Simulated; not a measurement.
# Nudged elastic band run: ClH5OSi

Input file:

```yaml
crystal:
  periodic: [false, false, false]
  atoms:
    - { symbol: Si, position_ang: [-0.228105, 0.231236, -0.093543] }
    - { symbol: O, position_ang: [-0.049645, -0.179494, 1.532374] }
    - { symbol: H, position_ang: [-0.849099, -0.215429, 2.068583] }
    - { symbol: H, position_ang: [1.150769, 0.273741, -0.641859] }
    - { symbol: H, position_ang: [-0.886447, 1.566053, -0.213199] }
    - { symbol: H, position_ang: [-1.054635, -0.780336, -0.815499] }
    - { symbol: Cl, position_ang: [1.860245, -2.59174, 1.876008] }
    - { symbol: H, position_ang: [1.091015, -1.53463, 1.861936] }
basis:
  gaussian: { orbitals: def2-SVP }
hamiltonian:
  xc: pbe0
neb:
  order_check: false
  images: 7
  f_tol: 0.03
  max_iterations: 60
  final_atoms:
    - { symbol: Si, position_ang: [0.43723503, -0.1294629, -0.39580161] }
    - { symbol: O, position_ang: [-0.64795413, -0.32390324, 2.42926331] }
    - { symbol: H, position_ang: [-1.23583783, -1.08585043, 2.37483063] }
    - { symbol: H, position_ang: [0.98717252, -0.02976811, -1.77844573] }
    - { symbol: H, position_ang: [0.43297608, 1.21114163, 0.23805705] }
    - { symbol: H, position_ang: [-0.91031219, -0.75314207, -0.45930892] }
    - { symbol: Cl, position_ang: [1.74740829, -1.39215847, 0.63169039] }
    - { symbol: H, position_ang: [0.22341023, -0.72745542, 2.53451589] }
  initial_path:
    images:
      - { positions_ang: [[-0.228105, 0.231236, -0.093543], [-0.049645, -0.179494, 1.532374], [-0.849099, -0.215429, 2.068583], [1.150769, 0.273741, -0.641859], [-0.886447, 1.566053, -0.213199], [-1.054635, -0.780336, -0.815499], [1.860245, -2.59174, 1.876008], [1.091015, -1.53463, 1.861936]] }
      - { positions_ang: [[-0.1709337, 0.18169226, -0.06512564], [-0.03797553, -0.15091826, 1.66121656], [-0.86497658, -0.25255526, 2.14373043], [1.20763324, 0.21996777, -0.59714294], [-0.83687261, 1.48593204, -0.26217308], [-0.96207304, -0.86886091, -0.74272836], [1.71282842, -2.42524772, 1.58063838], [0.98646779, -1.42060891, 1.85638565]] }
      - { positions_ang: [[-0.1137624, 0.13214853, -0.03670829], [-0.02630605, -0.12234253, 1.79005911], [-0.88085416, -0.28968153, 2.21887785], [1.26449749, 0.16619453, -0.55242688], [-0.78729822, 1.40581107, -0.31114716], [-0.86951107, -0.95738582, -0.66995771], [1.56541184, -2.25875543, 1.28526876], [0.88192059, -1.30658783, 1.85083531]] }
      - { positions_ang: [[-0.05659111, 0.08260479, -0.00829093], [-0.01463658, -0.09376679, 1.91890167], [-0.89673175, -0.32680779, 2.29402528], [1.32136173, 0.1124213, -0.50771081], [-0.73772384, 1.32569011, -0.36012124], [-0.77694911, -1.04591072, -0.59718707], [1.41799526, -2.09226315, 0.98989913], [0.77737338, -1.19256674, 1.84528496]] }
      - { positions_ang: [[0.00058019, 0.03306105, 0.02012643], [-0.0029671, -0.06519105, 2.04774423], [-0.91260933, -0.36393405, 2.36917271], [1.37822598, 0.05864806, -0.46299475], [-0.68814945, 1.24556914, -0.40909532], [-0.68438714, -1.13443563, -0.52441643], [1.27057868, -1.92577086, 0.69452951], [0.67282618, -1.07854566, 1.83973462]] }
      - { positions_ang: [[0.1097439, -0.00756994, -0.08385558], [-0.16421386, -0.1298691, 2.143124], [-0.99341645, -0.54441315, 2.37058719], [1.28046261, 0.03654402, -0.7918575], [-0.40786807, 1.23696226, -0.24730722], [-0.74086841, -1.03911224, -0.50813955], [1.38978608, -1.79236776, 0.67881973], [0.56047219, -0.9907731, 2.01342994]] }
      - { positions_ang: [[0.21890761, -0.04820092, -0.18783759], [-0.32546062, -0.19454715, 2.23850377], [-1.07422358, -0.72489224, 2.37200167], [1.18269925, 0.01443998, -1.12072024], [-0.12758668, 1.22835539, -0.08551913], [-0.79734967, -0.94378885, -0.49186267], [1.50899348, -1.65896466, 0.66310995], [0.4481182, -0.90300054, 2.18712525]] }
      - { positions_ang: [[0.32807132, -0.08883191, -0.2918196], [-0.48670737, -0.25922519, 2.33388354], [-1.15503071, -0.90537133, 2.37341615], [1.08493588, -0.00766407, -1.44958299], [0.1526947, 1.21974851, 0.07626896], [-0.85383093, -0.84846546, -0.4755858], [1.62820089, -1.52556156, 0.64740017], [0.33576422, -0.81522798, 2.36082057]] }
      - { positions_ang: [[0.43723503, -0.1294629, -0.39580161], [-0.64795413, -0.32390324, 2.42926331], [-1.23583783, -1.08585043, 2.37483063], [0.98717252, -0.02976811, -1.77844573], [0.43297608, 1.21114163, 0.23805705], [-0.91031219, -0.75314207, -0.45930892], [1.74740829, -1.39215847, 0.63169039], [0.22341023, -0.72745542, 2.53451589]] }
```

Run as:

```bash
$ dft run input.yaml --threads 1 --pin off --max-ram 2048MiB --backend cpu --events-out ev --progress --plain --runs-dir out
```

Output, in part (warnings, iteration lines, the closing report on the highest movable image, with atoms numbered from 0):

```
NEB end point (image 0): max|allowed force component| = 1.490e-2 eV/Å (the criterion of neb.relax_end_points is 1.000e-2)
NEB end point (image 8): max|allowed force component| = 1.568e-2 eV/Å (the criterion of neb.relax_end_points is 1.000e-2)
NEB iter   1: max|band force component| = 4.114e0 eV/Å  barrier→ = 2.1515 eV  barrier← = 2.2189 eV  Δτ_max = 0.2000 Å  (200 SCF iters)
NEB iter   2: max|band force component| = 1.800e0 eV/Å  barrier→ = 1.1676 eV  barrier← = 1.2350 eV  Δτ_max = 0.1947 Å  (178 SCF iters)
NEB iter   3: max|band force component| = 7.873e-1 eV/Å  barrier→ = 0.9581 eV  barrier← = 1.0255 eV  Δτ_max = 0.1984 Å  (171 SCF iters)
NEB iter   4: max|band force component| = 1.052e0 eV/Å  barrier→ = 1.0166 eV  barrier← = 1.0840 eV  Δτ_max = 0.0979 Å  (172 SCF iters)
NEB iter   5: max|band force component| = 4.283e-1 eV/Å  barrier→ = 0.9497 eV  barrier← = 1.0171 eV  CI = image 4  Δτ_max = 0.1350 Å  (159 SCF iters)
NEB iter   6: max|band force component| = 6.270e-1 eV/Å  barrier→ = 0.9187 eV  barrier← = 0.9861 eV  CI = image 4  Δτ_max = 0.0687 Å  (162 SCF iters)
NEB iter   7: max|band force component| = 4.884e-1 eV/Å  barrier→ = 0.8903 eV  barrier← = 0.9576 eV  CI = image 4  Δτ_max = 0.0691 Å  (157 SCF iters)
NEB iter   8: max|band force component| = 4.407e-1 eV/Å  barrier→ = 0.8682 eV  barrier← = 0.9356 eV  CI = image 4  Δτ_max = 0.1169 Å  (156 SCF iters)
NEB iter   9: max|band force component| = 2.295e-1 eV/Å  barrier→ = 0.8304 eV  barrier← = 0.8977 eV  CI = image 4  Δτ_max = 0.1321 Å  (160 SCF iters)
NEB iter  10: max|band force component| = 6.161e-1 eV/Å  barrier→ = 0.8146 eV  barrier← = 0.8820 eV  CI = image 4  Δτ_max = 0.0666 Å  (158 SCF iters)
NEB iter  11: max|band force component| = 1.357e-1 eV/Å  barrier→ = 0.8053 eV  barrier← = 0.8727 eV  CI = image 4  Δτ_max = 0.1046 Å  (155 SCF iters)
NEB iter  12: max|band force component| = 1.979e-1 eV/Å  barrier→ = 0.8052 eV  barrier← = 0.8726 eV  CI = image 4  Δτ_max = 0.0524 Å  (156 SCF iters)
NEB iter  13: max|band force component| = 1.331e-1 eV/Å  barrier→ = 0.8060 eV  barrier← = 0.8734 eV  CI = image 4  Δτ_max = 0.0518 Å  (154 SCF iters)
NEB iter  14: max|band force component| = 1.586e-1 eV/Å  barrier→ = 0.8055 eV  barrier← = 0.8729 eV  CI = image 4  Δτ_max = 0.0262 Å  (151 SCF iters)
NEB iter  15: max|band force component| = 6.639e-2 eV/Å  barrier→ = 0.8050 eV  barrier← = 0.8724 eV  CI = image 4  Δτ_max = 0.0448 Å  (151 SCF iters)
NEB iter  16: max|band force component| = 5.192e-2 eV/Å  barrier→ = 0.8046 eV  barrier← = 0.8720 eV  CI = image 4  Δτ_max = 0.0107 Å  (147 SCF iters)
NEB iter  17: max|band force component| = 3.789e-2 eV/Å  barrier→ = 0.8044 eV  barrier← = 0.8718 eV  CI = image 4  Δτ_max = 0.0533 Å  (142 SCF iters)
NEB iter  18: max|band force component| = 5.652e-1 eV/Å  barrier→ = 0.8042 eV  barrier← = 0.8716 eV  CI = image 4  Δτ_max = 0.0263 Å  (146 SCF iters)
NEB iter  19: max|band force component| = 1.502e-1 eV/Å  barrier→ = 0.8041 eV  barrier← = 0.8715 eV  CI = image 4  Δτ_max = 0.0525 Å  (147 SCF iters)
NEB iter  20: max|band force component| = 2.073e-1 eV/Å  barrier→ = 0.8040 eV  barrier← = 0.8714 eV  CI = image 4  Δτ_max = 0.0263 Å  (141 SCF iters)
NEB iter  21: max|band force component| = 9.390e-2 eV/Å  barrier→ = 0.8039 eV  barrier← = 0.8713 eV  CI = image 4  Δτ_max = 0.0220 Å  (144 SCF iters)
NEB iter  22: max|band force component| = 4.262e-2 eV/Å  barrier→ = 0.8039 eV  barrier← = 0.8713 eV  CI = image 4  Δτ_max = 0.0366 Å  (141 SCF iters)
NEB iter  23: max|band force component| = 1.116e-1 eV/Å  barrier→ = 0.8039 eV  barrier← = 0.8713 eV  CI = image 4  Δτ_max = 0.0184 Å  (135 SCF iters)
NEB iter  24: max|band force component| = 8.144e-2 eV/Å  barrier→ = 0.8039 eV  barrier← = 0.8713 eV  CI = image 4  Δτ_max = 0.0184 Å  (134 SCF iters)
NEB iter  25: max|band force component| = 4.112e-2 eV/Å  barrier→ = 0.8039 eV  barrier← = 0.8713 eV  CI = image 4  Δτ_max = 0.0367 Å  (132 SCF iters)
NEB iter  26: max|band force component| = 5.574e-2 eV/Å  barrier→ = 0.8039 eV  barrier← = 0.8713 eV  CI = image 4  Δτ_max = 0.0367 Å  (128 SCF iters)
NEB iter  27: max|band force component| = 6.588e-2 eV/Å  barrier→ = 0.8039 eV  barrier← = 0.8713 eV  CI = image 4  Δτ_max = 0.0367 Å  (131 SCF iters)
NEB iter  28: max|band force component| = 7.052e-2 eV/Å  barrier→ = 0.8039 eV  barrier← = 0.8713 eV  CI = image 4  Δτ_max = 0.0729 Å  (128 SCF iters)
NEB iter  29: max|band force component| = 1.123e-1 eV/Å  barrier→ = 0.8039 eV  barrier← = 0.8713 eV  CI = image 4  Δτ_max = 0.0731 Å  (127 SCF iters)
NEB iter  30: max|band force component| = 1.253e-1 eV/Å  barrier→ = 0.8039 eV  barrier← = 0.8713 eV  CI = image 4  Δτ_max = 0.0368 Å  (126 SCF iters)
NEB iter  31: max|band force component| = 8.754e-2 eV/Å  barrier→ = 0.8039 eV  barrier← = 0.8713 eV  CI = image 4  Δτ_max = 0.0369 Å  (124 SCF iters)
NEB iter  32: max|band force component| = 7.835e-2 eV/Å  barrier→ = 0.8039 eV  barrier← = 0.8713 eV  CI = image 4  Δτ_max = 0.0369 Å  (123 SCF iters)
NEB iter  33: max|band force component| = 6.625e-2 eV/Å  barrier→ = 0.8039 eV  barrier← = 0.8713 eV  CI = image 4  Δτ_max = 0.0369 Å  (121 SCF iters)
NEB iter  34: max|band force component| = 5.015e-2 eV/Å  barrier→ = 0.8039 eV  barrier← = 0.8713 eV  CI = image 4  Δτ_max = 0.0367 Å  (120 SCF iters)
NEB iter  35: max|band force component| = 4.770e-2 eV/Å  barrier→ = 0.8039 eV  barrier← = 0.8713 eV  CI = image 4  Δτ_max = 0.0369 Å  (116 SCF iters)
NEB iter  36: max|band force component| = 4.167e-2 eV/Å  barrier→ = 0.8039 eV  barrier← = 0.8713 eV  CI = image 4  Δτ_max = 0.0368 Å  (119 SCF iters)
NEB iter  37: max|band force component| = 4.094e-2 eV/Å  barrier→ = 0.8039 eV  barrier← = 0.8713 eV  CI = image 4  Δτ_max = 0.0184 Å  (119 SCF iters)
NEB iter  38: max|band force component| = 3.267e-2 eV/Å  barrier→ = 0.8039 eV  barrier← = 0.8713 eV  CI = image 4  Δτ_max = 0.0184 Å  (119 SCF iters)
NEB iter  39: max|band force component| = 3.306e-2 eV/Å  barrier→ = 0.8039 eV  barrier← = 0.8713 eV  CI = image 4  Δτ_max = 0.0367 Å  (110 SCF iters)
NEB iter  40: max|band force component| = 2.199e-2 eV/Å  barrier→ = 0.8039 eV  barrier← = 0.8713 eV  CI = image 4  Δτ_max = 0.0000 Å  (278 SCF iters)
Total energy: -22511.10676895 eV, -827.2679151828 hartree
Atom 0 at     0.105230    -0.171695    -0.027285 Å, force     0.000020     0.000013    -0.000026 eV/Å
Atom 1 at     0.036146    -0.137368     1.852727 Å, force    -0.000032    -0.000032     0.000038 eV/Å
Atom 2 at    -0.811780     0.022916     2.293365 Å, force     0.000002     0.000017    -0.000002 eV/Å
Atom 3 at     1.363664     0.340856    -0.617110 Å, force    -0.000005     0.000003    -0.000012 eV/Å
Atom 4 at    -0.797662     1.045604    -0.008880 Å, force     0.000008    -0.000006    -0.000001 eV/Å
Atom 5 at    -0.724026    -1.159421    -0.763942 Å, force    -0.000005     0.000000     0.000012 eV/Å
Atom 6 at     1.376978    -2.126784     0.814061 Å, force     0.000003     0.000000     0.000003 eV/Å
Atom 7 at     0.485549    -1.044707     2.031865 Å, force     0.000009     0.000005    -0.000013 eV/Å
Dipole moment:    -0.613189     0.455852     0.457026 e Å
```

The forces met the threshold. A vibrational analysis at the climbing image gives one clearly imaginary mode, 188i cm⁻¹: a first-order saddle point. The orbitals stay closed-shell, which can raise the energy where a bond breaks towards radicals; this wasn't checked here.

Final band (atoms are numbered from 1 in the order of the input):

```
image  path coordinate (Å)  energy (kcal/mol)  Si1–O2 (Å)  Cl7–H8 (Å)  Si1–Cl7 (Å)
    0                 0.00                0.0        1.69        1.31         4.03
    1                 0.54                0.1        1.69        1.31         3.76
    2                 1.09                1.5        1.70        1.32         3.31
    3                 1.63               11.3        1.75        1.44         2.82
    4                 2.18               18.5        1.88        1.86         2.48
    5                 3.42                8.4        2.72        2.19         2.13
    6                 4.66                0.8        3.60        2.53         2.09
    7                 5.90                0.1        3.42        2.51         2.09
    8                 7.14               -1.6        3.03        2.53         2.09
```

Time of the run: 8.8 min on 1 thread of Arm Neoverse V2 (shared host), peak memory 0.16 GiB.
